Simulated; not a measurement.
# Equilibrium volume per atom of 1T (CdI2-type) PtS2 at several levels of theory

No measured value is used here.

Problem. Put these levels in order of the equilibrium volume per atom that they give for 1T (CdI2-type) PtS2, smallest first: HSE06-D3(BJ), LDA, PBE, PBE-D3(BJ).

Solution. LDA (16.60 Å³/atom), HSE06-D3(BJ) (16.91 Å³/atom), PBE-D3(BJ) (17.28 Å³/atom), PBE (24.04 Å³/atom)

Density-functional levels without +SOC have no spin–orbit coupling. PBE: for a layered or molecular solid the relaxed cell lies over 5 % above the published volume, where the minimum can be shallow. PBE: the cell comes from a level without a dispersion term, which matters for the spacing of layers, chains or molecules. LDA: LDA has no dispersion term either, though it tends to give short spacings of layers, chains or molecules. Cutoffs and k meshes differ between the levels. The program's density-functional and Hartree–Fock values are scalar-relativistic unless marked +SOC, with PAW data made under PBE.
